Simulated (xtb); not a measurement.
C2H7O, charge +1, quintet, at a GFN2-xTB geometry of the parent state (a higher spin typed on purpose: for a closed-shell molecule this is an excited state); GFN0-xTB run with xtb 6.7.1.

The xtb input:
```
$ xtb mol.xyz --gfn 0 --chrg 1 --uhf 4 --json

# file mol.xyz
10

C     -0.00223143     1.21625181    -0.23715729
O      0.06253569    -0.00293426     0.54553241
C      0.01855330    -1.21299750    -0.25260614
H      0.03713273     2.06033938     0.44988519
H      0.87422661     1.24376925    -0.88384307
H     -0.90875310     1.26332016    -0.84164350
H      0.07242889    -2.06495723     0.42365030
H     -0.88709609    -1.26787824    -0.85774070
H      0.89528349    -1.21728810    -0.89949420
H     -0.68143921    -0.01335695     1.18350721
```

What the program printed (banner, timings and long lists left out):

```
   ID    Z sym.   atoms
    1    6 C      1, 3
    2    8 O      2
    3    1 H      4-10

           -------------------------------------------------
          |                Calculation Setup                |
           -------------------------------------------------

           -------------------------------------------------
          |                 G F N 0 - x T B                 |
           -------------------------------------------------

          ...................................................
          :                      SETUP                      :
          :.................................................:
          :  # basis functions                  26          :
          :  # atomic orbitals                  26          :
          :  # shells                           20          :
          :  # electrons                        20          :
          :  electronic temp.          300.0000000     K    :
          :  accuracy                    1.0000000          :
          :  -> integral cutoff          0.2500000E+02      :
          :  -> integral neglect         0.1000000E-07      :
          ...................................................

         :::::::::::::::::::::::::::::::::::::::::::::::::::::
         ::                     SUMMARY                     ::
         :::::::::::::::::::::::::::::::::::::::::::::::::::::
         :: total energy              -9.091149648893 Eh    ::
         :: gradient norm              0.114113791981 Eh/a0 ::
         :: HOMO-LUMO gap              0.734642052620 eV    ::
         ::.................................................::
         :: H0 energy                -10.566224930365 Eh    ::
         :: repulsion energy           0.138235833051 Eh    ::
         :: electrostat energy         1.355964765254 Eh    ::
         :: -> Gsolv                   0.000000000000 Eh    ::
         ::    -> Gsasa                0.000000000000 Eh    ::
         ::    -> Gshift               0.000000000000 Eh    ::
         :: dispersion energy         -0.001223406684 Eh    ::
         :: short-range corr.         -0.017901910149 Eh    ::
         :: add. restraining           0.000000000000 Eh    ::
         :: total charge               1.000000000000 e     ::
         :::::::::::::::::::::::::::::::::::::::::::::::::::::

           -------------------------------------------------
          |                Property Printout                |
           -------------------------------------------------

    * Orbital Energies and Occupations

         #    Occupation            Energy/Eh            Energy/eV
      -------------------------------------------------------------
         1        2.0000           -0.6991422             -19.0246
         2        2.0000           -0.6267709             -17.0553
         3        2.0000           -0.6214472             -16.9104
         4        2.0000           -0.5713662             -15.5477
         5        2.0000           -0.5495787             -14.9548
         6        2.0000           -0.5399733             -14.6934
         7        2.0000           -0.5215113             -14.1910
         8        1.7463           -0.5050337             -13.7427
         9        1.2537           -0.5029834             -13.6869
        10        1.0000           -0.4346570             -11.8276
        11        1.0000           -0.1991690              -5.4197
        12        1.0000           -0.1592127              -4.3324 (HOMO)
        13        0.0000           -0.1322151              -3.5978 (LUMO)
        14                         -0.1134521              -3.0872
        15                         -0.1009047              -2.7458
        16                         -0.0800584              -2.1785
        17                         -0.0695903              -1.8936
        18                         -0.0583464              -1.5877
        19                         -0.0155615              -0.4234
        20                          0.1898361               5.1657
        21                          0.2438620               6.6358
        22                          0.2447949               6.6612
        23                          0.2766180               7.5272
       ...                                ...                  ...
        26                          0.3691774              10.0458
      -------------------------------------------------------------
                  HL-Gap            0.0269976 Eh            0.7346 eV
             Fermi-level            0.0000000 Eh            0.0000 eV

     #   Z          covCN         q      C6AA      α(0)
     1   6 C        3.630    -0.296    30.203     7.997
     2   8 O        2.493    -0.183    16.896     5.564
     3   6 C        3.630    -0.296    30.203     7.997
     4   1 H        0.925     0.260     0.838     1.432
     5   1 H        0.925     0.251     0.873     1.461
     6   1 H        0.924     0.232     0.950     1.525
     7   1 H        0.925     0.260     0.838     1.432
     8   1 H        0.924     0.232     0.950     1.525
     9   1 H        0.925     0.251     0.873     1.461
    10   1 H        0.803     0.287     0.760     1.370

 Mol. C6AA /au·bohr⁶  :        465.624046
 Mol. C8AA /au·bohr⁸  :      10014.354189
 Mol. α(0) /au        :         31.764207

Wiberg/Mayer (AO) data.
largest (>0.10) Wiberg bond orders for each atom

 ---------------------------------------------------------------------------
     #   Z sym  total        # sym  WBO       # sym  WBO       # sym  WBO
 ---------------------------------------------------------------------------
     1   6 C    3.680 --     5 H    0.918     6 H    0.897     4 H    0.796
                             2 O    0.754    10 H    0.136
     2   8 O    2.736 --    10 H    0.958     1 C    0.754     3 C    0.754
     3   6 C    3.680 --     9 H    0.918     8 H    0.897     7 H    0.796
                             2 O    0.754    10 H    0.136
     4   1 H    1.188 --     1 C    0.796
     5   1 H    1.168 --     1 C    0.918
     6   1 H    1.179 --     1 C    0.897
     7   1 H    1.188 --     3 C    0.796
     8   1 H    1.179 --     3 C    0.897
     9   1 H    1.168 --     3 C    0.918
    10   1 H    1.282 --     2 O    0.958     3 C    0.136     1 C    0.136
 ---------------------------------------------------------------------------

Topologies differ in total number of bonds
Writing topology from bond orders to xtbtopo.mol

 dipole moment from electron density (au)
     X       Y       Z
   0.2017  -0.0055   1.1398  total (Debye):    2.942

           -------------------------------------------------
          | TOTAL ENERGY               -9.091149648893 Eh   |
          | GRADIENT NORM               0.114113791981 Eh/α |
          | HOMO-LUMO GAP               0.734642052620 eV   |
           -------------------------------------------------

normal termination of xtb
```
